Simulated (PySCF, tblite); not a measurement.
# C₄H₉NO: tautomers, part 2 of 4

tblite 0.8.0 and PySCF 2.14.0. Atoms count from 0.

## Step 10: Single point (C4H9NO, C=C(O)N(C)C): PBE0-D3(BJ)/def2-TZVP

Geometry: PBE0-D3(BJ)/def2-SVP.

Job settings and geometry (Å):

```
{"job": {"kind": "sp", "xc": "PBE0", "basis": "def2-TZVP", "d3": "d3bj", "grid": 2}, "charge": 0, "multiplicity": 1}
C      1.734527     0.840756    -0.489414
C      0.949211    -0.205172    -0.144570
O      1.408635    -1.479396    -0.114263
N     -0.367608    -0.133573     0.246226
C     -1.265966    -1.224733    -0.046287
C     -0.968220     1.165265     0.354807
H      2.802246     0.684077    -0.652398
H      1.347483     1.851752    -0.587919
H      2.289893    -1.481259    -0.500426
H     -1.744240    -1.124621    -1.042041
H     -2.064684    -1.259180     0.711043
H     -0.723148    -2.175292    -0.018043
H     -0.315214     1.837077     0.931115
H     -1.926354     1.076681     0.887325
H     -1.165473     1.639002    -0.629000
```

Log:

```text
coarse grid: 12072 points
cycle   1  E = -287.4996119456  dE =  7.575e-01  |g| = 6.505e-01  |ddm| = 2.724e+00
cycle   2  E = -287.4534565178  dE =  4.616e-02  |g| = 8.345e-01  |ddm| = 1.057e+00
cycle   3  E = -287.5829882947  dE = -1.295e-01  |g| = 8.830e-02  |ddm| = 6.124e-01
cycle   4  E = -287.5843231845  dE = -1.335e-03  |g| = 3.881e-02  |ddm| = 9.703e-02
cycle   5  E = -287.5846540191  dE = -3.308e-04  |g| = 8.156e-03  |ddm| = 3.489e-02
cycle   6  E = -287.5846652938  dE = -1.127e-05  |g| = 3.037e-03  |ddm| = 6.012e-03
cycle   7  E = -287.5846670398  dE = -1.746e-06  |g| = 5.779e-04  |ddm| = 2.128e-03
final grid: 115384 points
cycle   8  E = -287.5717553412  dE = -7.855e-05  |g| = 8.987e-03  |ddm| = 7.363e-02
cycle   9  E = -287.5717436595  dE =  1.168e-05  |g| = 1.173e-02  |ddm| = 1.519e-02
cycle  10  E = -287.5717726081  dE = -2.895e-05  |g| = 1.602e-03  |ddm| = 8.394e-03
cycle  11  E = -287.5717730716  dE = -4.636e-07  |g| = 2.791e-04  |ddm| = 1.178e-03
cycle  12  E = -287.5717730872  dE = -1.561e-08  |g| = 1.054e-04  |ddm| = 3.413e-04
cycle  13  E = -287.5717730894  dE = -2.195e-09  |g| = 4.800e-05  |ddm| = 1.068e-04
converged SCF energy = -287.5717730894
```

It took 12 s on 1 thread of Arm Neoverse V1, shared host; peak memory 0.69 GiB.

## Step 11: Single point (C4H9NO, C=C(O)N(C)C): PBE0-D3(BJ)/def2-TZVP in methanol

Geometry: PBE0-D3(BJ)/def2-SVP.

The job, as its differences from that of step 10:

```diff
@@ -1,2 +1,2 @@
-{"job": {"kind": "sp", "xc": "PBE0", "basis": "def2-TZVP", "d3": "d3bj", "grid": 2}, "charge": 0, "multiplicity": 1}
+{"job": {"kind": "sp", "xc": "PBE0", "basis": "def2-TZVP", "d3": "d3bj", "grid": 2, "solvent": "methanol"}, "charge": 0, "multiplicity": 1}
 C      1.734527     0.840756    -0.489414
```

Log:

```text
final grid: 115384 points
cycle   1  E = -287.5806459225  dE = -7.693e-04  |g| = 2.181e-02  |ddm| = 1.810e-01
cycle   2  E = -287.5806569071  dE = -1.098e-05  |g| = 2.261e-02  |ddm| = 4.652e-02
cycle   3  E = -287.5807696420  dE = -1.127e-04  |g| = 3.604e-03  |ddm| = 2.093e-02
cycle   4  E = -287.5807719854  dE = -2.343e-06  |g| = 1.737e-03  |ddm| = 3.804e-03
cycle   5  E = -287.5807726612  dE = -6.757e-07  |g| = 3.979e-04  |ddm| = 1.663e-03
cycle   6  E = -287.5807727060  dE = -4.488e-08  |g| = 8.047e-05  |ddm| = 7.023e-04
cycle   7  E = -287.5807727077  dE = -1.647e-09  |g| = 2.836e-05  |ddm| = 1.042e-04
converged SCF energy = -287.5807727077
```

It took 11 s on 1 thread of Arm Neoverse V1, shared host; peak memory 0.8 GiB.

## Step 12: Tautomers: PBE0-D3(BJ)/def2-TZVP

This step combines the energies above: geometries from PBE0-D3(BJ)/def2-SVP, zero-point and thermal terms from GFN2-xTB.

Job settings and geometry (Å):

```
{"job": {"kind": "ta", "tautomers": ["C=C(O)N(C)C"], "geom": {"xc": "PBE0", "basis": "def2-SVP", "d3": "d3bj", "grid": 1}, "level": {"xc": "PBE0", "basis": "def2-TZVP", "d3": "d3bj", "solvents": ["methanol"]}}, "charge": 0, "multiplicity": 1}
C      1.949994    -0.504239     0.070899
C      0.916613     0.567327    -0.207305
O      1.256592     1.687259    -0.541084
N     -0.403591     0.222037    -0.067147
C     -0.883895    -1.070122     0.337939
C     -1.412406     1.223518    -0.302369
H      1.885008    -0.883195     1.102168
H      2.934057    -0.046782    -0.079204
H      1.848175    -1.361351    -0.612368
H     -1.600819    -1.469125    -0.401132
H     -0.064980    -1.791076     0.430596
H     -1.406024    -1.018656     1.311338
H     -0.911038     2.157848    -0.580399
H     -2.019913     1.390665     0.604606
H     -2.091820     0.916834    -1.116833
```

Output (the driver's rows laid out field by field):

```text
tautomers, PBE0-D3(BJ)/def2-TZVP // PBE0-D3(BJ)/def2-SVP

row 1
  formula                 C4H9NO
  charge                  0
  multiplicity            1
  smiles                  CC(=O)N(C)C
  kept                    yes
  pieces                  1
  point_group             C1
  electronic              0.0
  enthalpy                0.0
  free_energy             0.0
  solution                methanol 0.0
  share_gas               1.0
  share_solution          methanol 1.0

row 2
  formula                 C4H9NO
  charge                  0
  multiplicity            1
  smiles                  C=C(O)N(C)C
  kept                    yes
  pieces                  1
  point_group             C1
  electronic              106.62
  enthalpy                104.12
  free_energy             105.46
  solution                methanol 110.59
  share_gas               3.344e-19
  share_solution          methanol 4.222e-20
```

Run time: 2.4 min. Hardware: 1 thread of Arm Neoverse V1, shared host; peak memory 0.8 GiB.

Energies above the first form (kJ/mol, gas phase, 298 K for the thermal columns):

```
   no.     tautomer  electronic  enthalpy  free energy
form 0  CC(=O)N(C)C         0.0       0.0          0.0
form 1  C=C(O)N(C)C       106.6     104.1        105.5
```

Free energies in a continuum (kJ/mol, same sign): methanol: form 0 0.0, form 1 110.6.

Shares at 298 K in the gas phase: 0: 100 %, 1: 0 %.

## Step 13: Single point (C₄H₉NO): PBE0-D3(BJ)/aug-cc-pVDZ

Geometry: PBE0-D3(BJ)/def2-SVP.

The job, as its differences from that of step 12:

```diff
@@ -1,2 +1,2 @@
-{"job": {"kind": "ta", "tautomers": ["C=C(O)N(C)C"], "geom": {"xc": "PBE0", "basis": "def2-SVP", "d3": "d3bj", "grid": 1}, "level": {"xc": "PBE0", "basis": "def2-TZVP", "d3": "d3bj", "solvents": ["methanol"]}}, "charge": 0, "multiplicity": 1}
+{"job": {"kind": "sp", "xc": "PBE0", "basis": "aug-cc-pVDZ", "d3": "d3bj", "grid": 2}, "charge": 0, "multiplicity": 1}
 C      1.949994    -0.504239     0.070899
```

Log:

```text
coarse grid: 12072 points
cycle   1  E = -287.3912981073  dE =  7.642e-01  |g| = 8.111e-01  |ddm| = 8.772e+00
cycle   2  E = -286.8591757665  dE =  5.321e-01  |g| = 1.800e+00  |ddm| = 3.192e+00
cycle   3  E = -287.5237887405  dE = -6.646e-01  |g| = 1.695e-01  |ddm| = 2.254e+00
cycle   4  E = -287.5294722555  dE = -5.684e-03  |g| = 8.111e-02  |ddm| = 4.209e-01
cycle   5  E = -287.5308852796  dE = -1.413e-03  |g| = 2.235e-02  |ddm| = 1.342e-01
cycle   6  E = -287.5309894145  dE = -1.041e-04  |g| = 4.979e-03  |ddm| = 4.160e-02
cycle   7  E = -287.5309945781  dE = -5.164e-06  |g| = 9.524e-04  |ddm| = 8.153e-03
final grid: 115384 points
cycle   8  E = -287.5396350742  dE = -2.208e-05  |g| = 1.148e-02  |ddm| = 2.466e-01
cycle   9  E = -287.5395674386  dE =  6.764e-05  |g| = 2.159e-02  |ddm| = 4.895e-02
cycle  10  E = -287.5396628162  dE = -9.538e-05  |g| = 2.692e-03  |ddm| = 2.743e-02
cycle  11  E = -287.5396644026  dE = -1.586e-06  |g| = 1.280e-04  |ddm| = 4.676e-03
cycle  12  E = -287.5396644065  dE = -3.920e-09  |g| = 5.636e-05  |ddm| = 4.930e-04
converged SCF energy = -287.5396644065
```

Wall time 10 s (1 thread of Arm Neoverse V1, shared host); peak memory 0.67 GiB.

## Step 14: Single point (C4H9NO, C=C(O)N(C)C): PBE0-D3(BJ)/aug-cc-pVDZ

Geometry: PBE0-D3(BJ)/def2-SVP.

Job settings and geometry (Å):

```
{"job": {"kind": "sp", "xc": "PBE0", "basis": "aug-cc-pVDZ", "d3": "d3bj", "grid": 2}, "charge": 0, "multiplicity": 1}
C      1.734527     0.840756    -0.489414
C      0.949211    -0.205172    -0.144570
O      1.408635    -1.479396    -0.114263
N     -0.367608    -0.133573     0.246226
C     -1.265966    -1.224733    -0.046287
C     -0.968220     1.165265     0.354807
H      2.802246     0.684077    -0.652398
H      1.347483     1.851752    -0.587919
H      2.289893    -1.481259    -0.500426
H     -1.744240    -1.124621    -1.042041
H     -2.064684    -1.259180     0.711043
H     -0.723148    -2.175292    -0.018043
H     -0.315214     1.837077     0.931115
H     -1.926354     1.076681     0.887325
H     -1.165473     1.639002    -0.629000
```

Log:

```text
coarse grid: 12072 points
cycle   1  E = -287.4119647353  dE =  7.892e-01  |g| = 6.091e-01  |ddm| = 9.929e+00
cycle   2  E = -287.3678210466  dE =  4.414e-02  |g| = 7.831e-01  |ddm| = 2.476e+00
cycle   3  E = -287.4903572189  dE = -1.225e-01  |g| = 8.251e-02  |ddm| = 1.290e+00
cycle   4  E = -287.4916392901  dE = -1.282e-03  |g| = 3.230e-02  |ddm| = 1.890e-01
cycle   5  E = -287.4918797176  dE = -2.404e-04  |g| = 7.557e-03  |ddm| = 7.124e-02
cycle   6  E = -287.4918902016  dE = -1.048e-05  |g| = 2.662e-03  |ddm| = 1.577e-02
cycle   7  E = -287.4918916562  dE = -1.455e-06  |g| = 4.955e-04  |ddm| = 5.589e-03
final grid: 115384 points
cycle   8  E = -287.5003535725  dE = -4.500e-05  |g| = 8.723e-03  |ddm| = 2.213e-01
cycle   9  E = -287.5003422946  dE =  1.128e-05  |g| = 1.139e-02  |ddm| = 5.004e-02
cycle  10  E = -287.5003721116  dE = -2.982e-05  |g| = 1.518e-03  |ddm| = 2.143e-02
cycle  11  E = -287.5003725698  dE = -4.582e-07  |g| = 1.773e-04  |ddm| = 2.587e-03
cycle  12  E = -287.5003725762  dE = -6.387e-09  |g| = 7.016e-05  |ddm| = 6.812e-04
converged SCF energy = -287.5003725762
```

Run time: 10 s. Hardware: 1 thread of Arm Neoverse V1, shared host; peak memory 0.64 GiB.

## Step 15: Tautomers: PBE0-D3(BJ)/aug-cc-pVDZ

This step combines the energies above: geometries from PBE0-D3(BJ)/def2-SVP, zero-point and thermal terms from GFN2-xTB.

Job settings and geometry (Å):

```
{"job": {"kind": "ta", "tautomers": ["C=C(O)N(C)C"], "geom": {"xc": "PBE0", "basis": "def2-SVP", "d3": "d3bj", "grid": 1}, "level": {"xc": "PBE0", "basis": "aug-cc-pVDZ", "d3": "d3bj"}}, "charge": 0, "multiplicity": 1}
C      1.949994    -0.504239     0.070899
C      0.916613     0.567327    -0.207305
O      1.256592     1.687259    -0.541084
N     -0.403591     0.222037    -0.067147
C     -0.883895    -1.070122     0.337939
C     -1.412406     1.223518    -0.302369
H      1.885008    -0.883195     1.102168
H      2.934057    -0.046782    -0.079204
H      1.848175    -1.361351    -0.612368
H     -1.600819    -1.469125    -0.401132
H     -0.064980    -1.791076     0.430596
H     -1.406024    -1.018656     1.311338
H     -0.911038     2.157848    -0.580399
H     -2.019913     1.390665     0.604606
H     -2.091820     0.916834    -1.116833
```

Output (the driver's rows laid out field by field):

```text
tautomers, PBE0-D3(BJ)/aug-cc-pVDZ // PBE0-D3(BJ)/def2-SVP

row 1
  formula                 C4H9NO
  charge                  0
  multiplicity            1
  smiles                  CC(=O)N(C)C
  kept                    yes
  pieces                  1
  point_group             C1
  electronic              0.0
  enthalpy                0.0
  free_energy             0.0
  share_gas               1.0

row 2
  formula                 C4H9NO
  charge                  0
  multiplicity            1
  smiles                  C=C(O)N(C)C
  kept                    yes
  pieces                  1
  point_group             C1
  electronic              103.16
  enthalpy                100.66
  free_energy             102.0
  share_gas               1.35e-18
```

Wall time 20 s (1 thread of Arm Neoverse V1, shared host); peak memory 0.64 GiB.

Energies above the first form (kJ/mol, gas phase, 298 K for the thermal columns):

```
   no.     tautomer  electronic  enthalpy  free energy
form 0  CC(=O)N(C)C         0.0       0.0          0.0
form 1  C=C(O)N(C)C       103.2     100.7        102.0
```

Shares at 298 K in the gas phase: 0: 100 %, 1: 0 %.

## Step 16: Single point (C4H9NO): LDA/def2-TZVP

Geometry: PBE0-D3(BJ)/def2-SVP.

The job, as its differences from that of step 15:

```diff
@@ -1,2 +1,2 @@
-{"job": {"kind": "ta", "tautomers": ["C=C(O)N(C)C"], "geom": {"xc": "PBE0", "basis": "def2-SVP", "d3": "d3bj", "grid": 1}, "level": {"xc": "PBE0", "basis": "aug-cc-pVDZ", "d3": "d3bj"}}, "charge": 0, "multiplicity": 1}
+{"job": {"kind": "sp", "xc": "LDA", "basis": "def2-TZVP", "grid": 2}, "charge": 0, "multiplicity": 1}
 C      1.949994    -0.504239     0.070899
```

Log:

```text
coarse grid: 12072 points
cycle   1  E = -285.2898650899  dE =  5.924e-01  |g| = 1.002e+00  |ddm| = 2.821e+00
cycle   2  E = -283.0350927128  dE =  2.255e+00  |g| = 3.029e+00  |ddm| = 6.108e+01
cycle   3  E = -285.4186428757  dE = -2.384e+00  |g| = 5.490e-01  |ddm| = 6.096e+01
cycle   4  E = -285.4760420715  dE = -5.740e-02  |g| = 2.944e-01  |ddm| = 6.895e-01
cycle   5  E = -285.4920153130  dE = -1.597e-02  |g| = 1.219e-01  |ddm| = 2.469e-01
cycle   6  E = -285.4948734878  dE = -2.858e-03  |g| = 3.244e-02  |ddm| = 1.081e-01
cycle   7  E = -285.4951151939  dE = -2.417e-04  |g| = 5.378e-03  |ddm| = 3.375e-02
cycle   8  E = -285.4951201082  dE = -4.914e-06  |g| = 2.088e-03  |ddm| = 4.826e-03
final grid: 115384 points
cycle   9  E = -285.4919111653  dE = -8.504e-05  |g| = 6.272e-03  |ddm| = 8.970e-02
cycle  10  E = -285.4918924066  dE =  1.876e-05  |g| = 1.086e-02  |ddm| = 1.008e-02
cycle  11  E = -285.4919195528  dE = -2.715e-05  |g| = 1.903e-03  |ddm| = 7.253e-03
cycle  12  E = -285.4919202574  dE = -7.046e-07  |g| = 6.187e-04  |ddm| = 2.000e-03
cycle  13  E = -285.4919203128  dE = -5.540e-08  |g| = 2.735e-04  |ddm| = 7.003e-04
cycle  14  E = -285.4919203269  dE = -1.413e-08  |g| = 4.089e-05  |ddm| = 2.747e-04
cycle  15  E = -285.4919203272  dE = -3.026e-10  |g| = 1.451e-05  |ddm| = 7.521e-05
converged SCF energy = -285.4919203272
```

Wall time 26 s (1 thread of Arm Neoverse V1, shared host); peak memory 0.4 GiB.

## Step 17: Single point (C₄H₉NO, C=C(O)N(C)C): LDA/def2-TZVP

Geometry: PBE0-D3(BJ)/def2-SVP.

Job settings and geometry (Å):

```
{"job": {"kind": "sp", "xc": "LDA", "basis": "def2-TZVP", "grid": 2}, "charge": 0, "multiplicity": 1}
C      1.734527     0.840756    -0.489414
C      0.949211    -0.205172    -0.144570
O      1.408635    -1.479396    -0.114263
N     -0.367608    -0.133573     0.246226
C     -1.265966    -1.224733    -0.046287
C     -0.968220     1.165265     0.354807
H      2.802246     0.684077    -0.652398
H      1.347483     1.851752    -0.587919
H      2.289893    -1.481259    -0.500426
H     -1.744240    -1.124621    -1.042041
H     -2.064684    -1.259180     0.711043
H     -0.723148    -2.175292    -0.018043
H     -0.315214     1.837077     0.931115
H     -1.926354     1.076681     0.887325
H     -1.165473     1.639002    -0.629000
```

Log:

```text
coarse grid: 12072 points
cycle   1  E = -285.3046363597  dE =  6.181e-01  |g| = 8.525e-01  |ddm| = 2.805e+00
cycle   2  E = -285.0247174531  dE =  2.799e-01  |g| = 1.436e+00  |ddm| = 2.115e+00
cycle   3  E = -285.4522991686  dE = -4.276e-01  |g| = 1.731e-01  |ddm| = 1.535e+00
cycle   4  E = -285.4562187982  dE = -3.920e-03  |g| = 9.828e-02  |ddm| = 1.903e-01
cycle   5  E = -285.4582392694  dE = -2.020e-03  |g| = 2.251e-02  |ddm| = 8.975e-02
cycle   6  E = -285.4583346730  dE = -9.540e-05  |g| = 8.865e-03  |ddm| = 2.184e-02
cycle   7  E = -285.4583515941  dE = -1.692e-05  |g| = 3.206e-03  |ddm| = 8.211e-03
cycle   8  E = -285.4583536766  dE = -2.082e-06  |g| = 9.792e-04  |ddm| = 3.070e-03
final grid: 115384 points
cycle   9  E = -285.4542943021  dE = -1.015e-04  |g| = 6.643e-03  |ddm| = 9.371e-02
cycle  10  E = -285.4542796481  dE =  1.465e-05  |g| = 1.048e-02  |ddm| = 1.241e-02
cycle  11  E = -285.4543036276  dE = -2.398e-05  |g| = 1.677e-03  |ddm| = 7.995e-03
cycle  12  E = -285.4543042123  dE = -5.847e-07  |g| = 6.941e-04  |ddm| = 1.929e-03
cycle  13  E = -285.4543043265  dE = -1.143e-07  |g| = 1.903e-04  |ddm| = 6.983e-04
cycle  14  E = -285.4543043330  dE = -6.448e-09  |g| = 4.939e-05  |ddm| = 1.417e-04
converged SCF energy = -285.4543043330
```

Run time: 25 s. Hardware: 1 thread of Arm Neoverse V1, shared host; peak memory 0.4 GiB.

## Step 18: Tautomers: LDA/def2-TZVP

This step combines the energies above: geometries from PBE0-D3(BJ)/def2-SVP, zero-point and thermal terms from GFN2-xTB.

Job settings and geometry (Å):

```
{"job": {"kind": "ta", "tautomers": ["C=C(O)N(C)C"], "geom": {"xc": "PBE0", "basis": "def2-SVP", "d3": "d3bj", "grid": 1}, "level": {"xc": "LDA", "basis": "def2-TZVP"}}, "charge": 0, "multiplicity": 1}
C      1.949994    -0.504239     0.070899
C      0.916613     0.567327    -0.207305
O      1.256592     1.687259    -0.541084
N     -0.403591     0.222037    -0.067147
C     -0.883895    -1.070122     0.337939
C     -1.412406     1.223518    -0.302369
H      1.885008    -0.883195     1.102168
H      2.934057    -0.046782    -0.079204
H      1.848175    -1.361351    -0.612368
H     -1.600819    -1.469125    -0.401132
H     -0.064980    -1.791076     0.430596
H     -1.406024    -1.018656     1.311338
H     -0.911038     2.157848    -0.580399
H     -2.019913     1.390665     0.604606
H     -2.091820     0.916834    -1.116833
```

Output (the driver's rows laid out field by field):

```text
tautomers, LDA/def2-TZVP // PBE0-D3(BJ)/def2-SVP

row 1
  formula                 C4H9NO
  charge                  0
  multiplicity            1
  smiles                  CC(=O)N(C)C
  kept                    yes
  pieces                  1
  point_group             C1
  electronic              0.0
  enthalpy                0.0
  free_energy             0.0
  share_gas               1.0

row 2
  formula                 C4H9NO
  charge                  0
  multiplicity            1
  smiles                  C=C(O)N(C)C
  kept                    yes
  pieces                  1
  point_group             C1
  electronic              98.76
  enthalpy                96.26
  free_energy             97.6
  share_gas               7.966e-18
```

Wall time 51 s (1 thread of Arm Neoverse V1, shared host); peak memory 0.4 GiB.

Energies above the first form (kJ/mol, gas phase, 298 K for the thermal columns):

```
   no.     tautomer  electronic  enthalpy  free energy
form 0  CC(=O)N(C)C         0.0       0.0          0.0
form 1  C=C(O)N(C)C        98.8      96.3         97.6
```

Shares at 298 K in the gas phase: 0: 100 %, 1: 0 %.

## Step 19: Single point (C₄H₉NO): PBE0-D3(BJ)/def2-SVPD

Geometry: PBE0-D3(BJ)/def2-SVP.

The job, as its differences from that of step 18:

```diff
@@ -1,2 +1,2 @@
-{"job": {"kind": "ta", "tautomers": ["C=C(O)N(C)C"], "geom": {"xc": "PBE0", "basis": "def2-SVP", "d3": "d3bj", "grid": 1}, "level": {"xc": "LDA", "basis": "def2-TZVP"}}, "charge": 0, "multiplicity": 1}
+{"job": {"kind": "sp", "xc": "PBE0", "basis": "def2-SVPD", "d3": "d3bj", "grid": 2}, "charge": 0, "multiplicity": 1}
 C      1.949994    -0.504239     0.070899
```

Log:

```text
coarse grid: 12072 points
cycle   1  E = -287.1350361027  dE =  6.876e-01  |g| = 8.030e-01  |ddm| = 5.270e+00
cycle   2  E = -286.6186258943  dE =  5.164e-01  |g| = 1.782e+00  |ddm| = 4.235e+00
cycle   3  E = -287.2659626423  dE = -6.473e-01  |g| = 1.583e-01  |ddm| = 3.465e+00
cycle   4  E = -287.2708938570  dE = -4.931e-03  |g| = 7.715e-02  |ddm| = 2.670e-01
cycle   5  E = -287.2721756246  dE = -1.282e-03  |g| = 2.052e-02  |ddm| = 9.633e-02
cycle   6  E = -287.2722631427  dE = -8.752e-05  |g| = 4.727e-03  |ddm| = 2.795e-02
cycle   7  E = -287.2722677748  dE = -4.632e-06  |g| = 8.843e-04  |ddm| = 6.731e-03
final grid: 115384 points
cycle   8  E = -287.3156315564  dE = -2.268e-05  |g| = 1.160e-02  |ddm| = 1.156e-01
cycle   9  E = -287.3155582170  dE =  7.334e-05  |g| = 2.234e-02  |ddm| = 3.595e-02
cycle  10  E = -287.3156592536  dE = -1.010e-04  |g| = 2.352e-03  |ddm| = 2.486e-02
cycle  11  E = -287.3156604839  dE = -1.230e-06  |g| = 1.458e-04  |ddm| = 2.875e-03
cycle  12  E = -287.3156604885  dE = -4.562e-09  |g| = 6.772e-05  |ddm| = 4.469e-04
converged SCF energy = -287.3156604885
```

Run time: 8 s. Hardware: 1 thread of Arm Neoverse V1, shared host; peak memory 0.61 GiB.

## Step 20: Single point (C4H9NO, C=C(O)N(C)C): PBE0-D3(BJ)/def2-SVPD

Geometry: PBE0-D3(BJ)/def2-SVP.

Job settings and geometry (Å):

```
{"job": {"kind": "sp", "xc": "PBE0", "basis": "def2-SVPD", "d3": "d3bj", "grid": 2}, "charge": 0, "multiplicity": 1}
C      1.734527     0.840756    -0.489414
C      0.949211    -0.205172    -0.144570
O      1.408635    -1.479396    -0.114263
N     -0.367608    -0.133573     0.246226
C     -1.265966    -1.224733    -0.046287
C     -0.968220     1.165265     0.354807
H      2.802246     0.684077    -0.652398
H      1.347483     1.851752    -0.587919
H      2.289893    -1.481259    -0.500426
H     -1.744240    -1.124621    -1.042041
H     -2.064684    -1.259180     0.711043
H     -0.723148    -2.175292    -0.018043
H     -0.315214     1.837077     0.931115
H     -1.926354     1.076681     0.887325
H     -1.165473     1.639002    -0.629000
```

Log:

```text
coarse grid: 12072 points
cycle   1  E = -287.1546393665  dE =  7.119e-01  |g| = 5.982e-01  |ddm| = 5.306e+00
cycle   2  E = -287.1114309998  dE =  4.321e-02  |g| = 7.715e-01  |ddm| = 1.606e+00
cycle   3  E = -287.2302677155  dE = -1.188e-01  |g| = 8.166e-02  |ddm| = 8.162e-01
cycle   4  E = -287.2315379912  dE = -1.270e-03  |g| = 3.282e-02  |ddm| = 1.492e-01
cycle   5  E = -287.2317821746  dE = -2.442e-04  |g| = 8.187e-03  |ddm| = 5.003e-02
cycle   6  E = -287.2317942383  dE = -1.206e-05  |g| = 2.977e-03  |ddm| = 1.296e-02
cycle   7  E = -287.2317960737  dE = -1.835e-06  |g| = 7.134e-04  |ddm| = 4.537e-03
final grid: 115384 points
cycle   8  E = -287.2750138781  dE = -4.185e-05  |g| = 8.891e-03  |ddm| = 1.097e-01
cycle   9  E = -287.2749992036  dE =  1.467e-05  |g| = 1.230e-02  |ddm| = 2.645e-02
cycle  10  E = -287.2750319771  dE = -3.277e-05  |g| = 1.429e-03  |ddm| = 1.427e-02
cycle  11  E = -287.2750324110  dE = -4.339e-07  |g| = 1.907e-04  |ddm| = 1.781e-03
cycle  12  E = -287.2750324164  dE = -5.391e-09  |g| = 1.291e-04  |ddm| = 5.106e-04
cycle  13  E = -287.2750324203  dE = -3.850e-09  |g| = 3.325e-05  |ddm| = 1.976e-04
converged SCF energy = -287.2750324203
```

Run time: 8.8 s. Hardware: 1 thread of Arm Neoverse V1, shared host; peak memory 0.62 GiB.

(Part 2 of 4 ends here.)
